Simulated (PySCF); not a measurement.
# One shape, several levels: C4H6O (SMILES C1=CCOC1)

We compute a comparison of 4 runs (HF/STO-3G, PBE0/STO-3G, B3LYP/6-31G*, B3LYP/def2-TZVP) of C4H6O. The job is set up through a Python script.

The results are computed with PySCF 2.14.0.

1 further run of the same task is left out (set aside as unsound or not needed).

### 1 Starting point

C4H6O has 11 atoms, charge 0, and is taken as a singlet. SMILES: `C1=CCOC1`. Geometry: relaxed at PBE0-D4/def2-TZVP. This is one conformer, not always the lowest.

Bond lengths: C1–C2 1.323 Å, C2–C3 1.492 Å, C3–O4 1.417 Å, C1–C5 1.492 Å, O4–C5 1.417 Å, C1–H6 1.082 Å, C2–H7 1.082 Å, C3–H8 1.099 Å, C3–H9 1.099 Å, C5–H10 1.099 Å, C5–H11 1.099 Å. Some angles: C1–C2–C3 109.7°, C2–C1–C5 109.7°, C2–C3–O4 105.2°, C3–O4–C5 110.4°, C1–C5–O4 105.2°, C1–C2–H7 126.8°, C3–C2–H7 123.6°, C2–C1–H6 126.8°, C5–C1–H6 123.6°, C2–C3–H8 112.3°.

### 2 Energy and forces at HF/STO-3G (run 1)

File job.py:

```python
from pyscf import gto

mol = gto.M(
    atom=[
    ('C', (-0.692190, 0.810220, -0.313300)),
    ('C', (-0.773390, 0.087710, 0.792420)),
    ('C', (0.350430, -0.893240, 0.834580)),
    ('O', (1.088760, -0.662530, -0.352970)),
    ('C', (0.493210, 0.377260, -1.109790)),
    ('H', (-1.364890, 1.599520, -0.622030)),
    ('H', (-1.525560, 0.169840, 1.565930)),
    ('H', (-0.004480, -1.933580, 0.858000)),
    ('H', (0.998480, -0.749030, 1.710800)),
    ('H', (1.216560, 1.191520, -1.259010)),
    ('H', (0.213070, 0.002290, -2.104640)),
],
    verbose=4,
    basis='sto-3g',
    max_memory=1860,
)

calc0 = mol.RHF()
calc0.conv_tol = 1e-10
calc0.kernel()
if not calc0.converged:
    calc0 = calc0.newton().run(calc0.mo_coeff, calc0.mo_occ)

energy = calc0.e_tot
print('Final energy', energy)
grad = calc0.nuc_grad_method().kernel()
calc0.analyze()
```

The run is started by

```console
$ OMP_NUM_THREADS=1 python job.py
```

The program printed:

```text
PySCF version 2.14.0

[... 77 lines left out ...]
Total Energy =                        -226.924392948023410
[... 3 lines left out ...]
Two-electron Coulomb Energy =          286.030336237862969
[... 5 lines left out ...]
MO #3   energy= -11.0959914527603  occ= 2
[... 3 lines left out ...]
MO #7   energy= -1.02160382130235  occ= 2
[... 3 lines left out ...]
MO #11  energy= -0.65149667111056  occ= 2
[... 3 lines left out ...]
MO #15  energy= -0.509071622372316 occ= 2
[... 3 lines left out ...]
MO #19  energy= -0.290494901610828 occ= 2
[... 3 lines left out ...]
MO #23  energy= 0.651556655166205  occ= 0
[... 3 lines left out ...]
MO #27  energy= 0.714119834322082  occ= 0
[... 3 lines left out ...]
MO #31  energy= 1.07983964060961   occ= 0
[... 6 lines left out ...]
pop of  0 C 2pz           1.00955
pop of  1 C 1s            1.99983
pop of  1 C 2s            1.03421
pop of  1 C 2px           0.99597
pop of  1 C 2py           0.99957
pop of  1 C 2pz           1.01987
pop of  2 C 1s            1.99981
pop of  2 C 2s            1.03446
pop of  2 C 2px           0.96931
pop of  2 C 2py           1.03090
pop of  2 C 2pz           0.92199
pop of  3 O 1s            1.99990
pop of  3 O 2s            1.69879
pop of  3 O 2px           1.64034
pop of  3 O 2py           1.56817
pop of  3 O 2pz           1.28968
pop of  4 C 1s            1.99981
pop of  4 C 2s            1.03446
pop of  4 C 2px           0.98581
pop of  4 C 2py           0.94190
pop of  4 C 2pz           0.99449
pop of  5 H 1s            0.95618
pop of  6 H 1s            0.95618
pop of  7 H 1s            0.96979
pop of  8 H 1s            0.96966
pop of  9 H 1s            0.96966
pop of  10 H 1s           0.96979
 ** Mulliken atomic charges  **
charge of    0C =     -0.04945
charge of    1C =     -0.04945
charge of    2C =      0.04353
charge of    3O =     -0.19689
charge of    4C =      0.04353
charge of    5H =      0.04382
charge of    6H =      0.04382
charge of    7H =      0.03021
charge of    8H =      0.03034
charge of    9H =      0.03034
charge of   10H =      0.03021
Dipole moment(X, Y, Z, Debye): -1.25256,  0.76009,  0.40468
```

Wall time 3.6 s (1 thread of Intel Xeon at 2.50GHz (Skylake/Cascade Lake), shared host); peak memory 0.12 GiB.

### 3 Energy and forces at PBE0/STO-3G (run 2)

File run.py:

```python
from pyscf import gto, dft

molecule = gto.M(
    atom=[
    ('C', (-0.692190, 0.810220, -0.313300)),
    ('C', (-0.773390, 0.087710, 0.792420)),
    ('C', (0.350430, -0.893240, 0.834580)),
    ('O', (1.088760, -0.662530, -0.352970)),
    ('C', (0.493210, 0.377260, -1.109790)),
    ('H', (-1.364890, 1.599520, -0.622030)),
    ('H', (-1.525560, 0.169840, 1.565930)),
    ('H', (-0.004480, -1.933580, 0.858000)),
    ('H', (0.998480, -0.749030, 1.710800)),
    ('H', (1.216560, 1.191520, -1.259010)),
    ('H', (0.213070, 0.002290, -2.104640)),
],
    charge=0,
    basis='sto-3g',
    max_memory=1860,
    verbose=3,
    spin=0,
)

mf = dft.RKS(molecule, xc='pbe0')
mf.grids.level = 5
mf.conv_tol = 1e-10
mf.kernel()
if not mf.converged:
    mf = mf.newton().run(mf.mo_coeff, mf.mo_occ)

energy = mf.e_tot
print(f'total energy: {energy:.8f} hartree')
grad = mf.nuc_grad_method().kernel()
mf.analyze()
```

The run is started by

```console
$ OMP_NUM_THREADS=1 python run.py
```

The program printed:

```text
converged SCF energy = -228.052316924359
total energy: -228.05231692 hartree
--------------- RKS gradients ---------------
         x                y                z
0 C     0.0162127628    -0.0094123150    -0.0059896709
1 C     0.0161024951    -0.0103537420    -0.0045461877
2 C     0.0070895841     0.0027889526    -0.0120320474
3 O    -0.0527165451     0.0319891453     0.0170232671
4 C     0.0056197696    -0.0103289426     0.0080327701
5 H     0.0057032529    -0.0070578662     0.0031229408
6 H     0.0064558962    -0.0003831646    -0.0070951673
7 H     0.0045745686     0.0116704663    -0.0028040646
8 H    -0.0057010303    -0.0004470013    -0.0115216738
9 H    -0.0068104263    -0.0103127353     0.0035747327
10 H     0.0034719796     0.0018487186     0.0122314456
----------------------------------------------
**** MO energy ****
MO #1   energy= -18.9398566004896  occ= 2
MO #2   energy= -10.1015290511091  occ= 2
MO #3   energy= -10.1012820315651  occ= 2
MO #4   energy= -10.0437770713288  occ= 2
MO #5   energy= -10.0436650252098  occ= 2
MO #6   energy= -1.00846705363402  occ= 2
MO #7   energy= -0.769681947103813 occ= 2
MO #8   energy= -0.719153033669363 occ= 2
MO #9   energy= -0.583672238928808 occ= 2
MO #10  energy= -0.536763380420878 occ= 2
MO #11  energy= -0.484647640110634 occ= 2
MO #12  energy= -0.450343132410292 occ= 2
MO #13  energy= -0.391770844387341 occ= 2
MO #14  energy= -0.38435920713068  occ= 2
MO #15  energy= -0.367933331432485 occ= 2
MO #16  energy= -0.334446649721714 occ= 2
MO #17  energy= -0.223099312925696 occ= 2
MO #18  energy= -0.220190852596249 occ= 2
MO #19  energy= -0.136927839825248 occ= 2
MO #20  energy= 0.12442535268142   occ= 0
MO #21  energy= 0.293422183961125  occ= 0
MO #22  energy= 0.385404757062584  occ= 0
MO #23  energy= 0.426248916710654  occ= 0
MO #24  energy= 0.456133148898033  occ= 0
MO #25  energy= 0.464366776421788  occ= 0
MO #26  energy= 0.477495063643524  occ= 0
MO #27  energy= 0.47891020403452   occ= 0
MO #28  energy= 0.504150568557469  occ= 0
MO #29  energy= 0.519855232424047  occ= 0
MO #30  energy= 0.625261469452381  occ= 0
MO #31  energy= 0.793445224015865  occ= 0
 ** Mulliken atomic charges  **
charge of    0C =     -0.06823
charge of    1C =     -0.06823
charge of    2C =     -0.00421
charge of    3O =     -0.15548
charge of    4C =     -0.00421
charge of    5H =      0.05885
charge of    6H =      0.05885
charge of    7H =      0.04559
charge of    8H =      0.04574
charge of    9H =      0.04574
charge of   10H =      0.04559
Dipole moment(X, Y, Z, Debye): -1.08254,  0.65657,  0.34955
```

It took 26 s on 1 thread of Intel Xeon at 2.50GHz (Skylake/Cascade Lake), shared host; peak memory 0.38 GiB.

Run 3 isn't shown in full; the table further down has it.

### 4 Energy and gradient at B3LYP/def2-TZVP (run 4)

File input.py:

```python
from pyscf import gto, dft

system = gto.Mole()
system.atom = [
    ('C', (-0.692190, 0.810220, -0.313300)),
    ('C', (-0.773390, 0.087710, 0.792420)),
    ('C', (0.350430, -0.893240, 0.834580)),
    ('O', (1.088760, -0.662530, -0.352970)),
    ('C', (0.493210, 0.377260, -1.109790)),
    ('H', (-1.364890, 1.599520, -0.622030)),
    ('H', (-1.525560, 0.169840, 1.565930)),
    ('H', (-0.004480, -1.933580, 0.858000)),
    ('H', (0.998480, -0.749030, 1.710800)),
    ('H', (1.216560, 1.191520, -1.259010)),
    ('H', (0.213070, 0.002290, -2.104640)),
]
system.max_memory = 1860
system.verbose = 4
system.charge = 0
system.basis = 'def2-tzvp'
system.spin = 0
system.build()

mf = dft.RKS(system)
mf.xc = 'b3lyp'
mf.grids.level = 5
mf.conv_tol = 1e-10
mf.kernel()
if not mf.converged:
    mf = mf.newton().run(mf.mo_coeff, mf.mo_occ)

e_tot = mf.e_tot
print('E(%s) = %.9f' % ('B3LYP', e_tot))
grad = mf.nuc_grad_method().kernel()
dip = mf.dip_moment()
pop, q = mf.mulliken_pop()
```

The run is started by

```console
$ OMP_NUM_THREADS=1 python input.py
```

The program printed:

```text
PySCF version 2.14.0

[... 79 lines left out ...]
converged SCF energy = -231.311111776977
[... 13 lines left out ...]
Dipole moment(X, Y, Z, Debye): -1.32759,  0.80615,  0.42929
[... 164 lines left out ...]
pop of  6 H 3s            0.09971
pop of  6 H 2px           0.00915
pop of  6 H 2py           0.00433
pop of  6 H 2pz           0.00896
pop of  7 H 1s            0.28057
pop of  7 H 2s            0.49788
pop of  7 H 3s            0.11694
pop of  7 H 2px           0.00473
pop of  7 H 2py           0.01270
pop of  7 H 2pz           0.00307
pop of  8 H 1s            0.28059
pop of  8 H 2s            0.49784
pop of  8 H 3s            0.11667
pop of  8 H 2px           0.00683
pop of  8 H 2py           0.00423
pop of  8 H 2pz           0.00944
pop of  9 H 1s            0.28059
pop of  9 H 2s            0.49784
pop of  9 H 3s            0.11666
pop of  9 H 2px           0.00783
pop of  9 H 2py           0.00864
pop of  9 H 2pz           0.00403
pop of  10 H 1s           0.28058
pop of  10 H 2s           0.49788
pop of  10 H 3s           0.11694
pop of  10 H 2px          0.00450
pop of  10 H 2py          0.00414
pop of  10 H 2pz          0.01187
 ** Mulliken atomic charges  **
charge of    0C =     -0.16579
charge of    1C =     -0.16580
charge of    2C =      0.05336
charge of    3O =     -0.34330
charge of    4C =      0.05336
charge of    5H =      0.11559
charge of    6H =      0.11559
charge of    7H =      0.08410
charge of    8H =      0.08439
charge of    9H =      0.08439
charge of   10H =      0.08410
```

Run time: 4.6 min. Hardware: 1 thread of Intel Xeon at 2.50GHz (Skylake/Cascade Lake), shared host; peak memory 2.9 GiB.

### 5 The series

```
run                               level  integration grid  energy (Eh)  dipole moment (D)  HOMO energy (eV)  LUMO energy (eV)  wall time
  1                           HF/STO-3G                 –  -226.924393               1.52             -7.90              8.32      3.6 s
  2                         PBE0/STO-3G                 5  -228.052317               1.31             -3.73              3.39       26 s
  3  B3LYP/6-31G* (spherical functions)                 5  -231.211313               1.68             -6.24              0.56       55 s
  4                     B3LYP/def2-TZVP                 5  -231.311112               1.61             -6.54              0.07    4.6 min
```

### 6 Summary of results

```
                       quantity          value
            run 4: total energy  -231.31111 Eh
           run 4: dipole moment         1.61 D
             run 4: HOMO energy       -6.54 eV
             run 4: LUMO energy        0.07 eV
           run 4: HOMO–LUMO gap        6.61 eV
run 4: largest force on an atom     0.445 eV/Å
```

What this shows: The dipole moment (its size) runs from 1.31 D (PBE0/STO-3G) to 1.68 D (B3LYP/6-31G*). The two ends differ in method and basis. The HOMO–LUMO gap runs from 6.61 eV (B3LYP/def2-TZVP) to 16.22 eV (HF/STO-3G). Totals of different functionals can't be ranked against each other. In runs 1, 2 the basis is minimal, so the values are rough. All runs together took 6 min, the longest 4.6 min.
